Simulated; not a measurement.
Breaking the Al1–Cl2 bond in AlCl (multiplicity 1 held). Energies count from the point at 2.160 Å.


```json
[
 {"level": "U-HF/cc-pV(D+d)Z", "energy at R = 8.641 Å (eV)": "3.907"},
 {"level": "U-MP2/cc-pV(D+d)Z", "energy at R = 8.641 Å (eV)": "4.945"},
 {"level": "U-SCS-MP2/cc-pV(D+d)Z", "energy at R = 8.641 Å (eV)": "4.822"},
 {"level": "U-CCSD/cc-pV(D+d)Z", "energy at R = 8.641 Å (eV)": "4.679"},
 {"level": "U-CCSD(T)/cc-pV(D+d)Z", "energy at R = 8.641 Å (eV)": "4.758"},
 {"level": "CASSCF(10,8)/cc-pV(D+d)Z", "energy at R = 8.641 Å (eV)": "4.597"},
 {"level": "SC-NEVPT2 on CASSCF(10,8)/cc-pV(D+d)Z", "energy at R = 8.641 Å (eV)": "4.906"},
 {"level": "FIC-NEVPT4(SD) on CASSCF(10,8)/cc-pV(D+d)Z", "energy at R = 8.641 Å (eV)": "4.748"},
 {"level": "FIC-MRCISD on CASSCF(10,8)/cc-pV(D+d)Z", "energy at R = 8.641 Å (eV)": "4.759"},
 {"level": "FIC-MRCISD+Q on CASSCF(10,8)/cc-pV(D+d)Z", "energy at R = 8.641 Å (eV)": "4.741"}
]
```

The rows run from 3.907 (U-HF/cc-pV(D+d)Z) to 4.945 eV (U-MP2/cc-pV(D+d)Z). In cc-pV(D+d)Z the value moves U-HF 3.907, U-MP2 4.945, U-CCSD 4.679, U-CCSD(T) 4.758, a shift of 0.851 from U-HF to U-CCSD(T).

U- levels take the lowest unrestricted solution at each point, which mixes spins at long bonds. Active spaces are followed from rest. Levels need not reach the same state.

Cores are frozen in the correlated methods.

Doubts at one or more of the structures used: a spin-contaminated determinant (U-HF/cc-pV(D+d)Z, U-MP2/cc-pV(D+d)Z, U-SCS-MP2/cc-pV(D+d)Z, U-CCSD/cc-pV(D+d)Z, U-CCSD(T)/cc-pV(D+d)Z).

The values were computed with Gaussian orbitals.
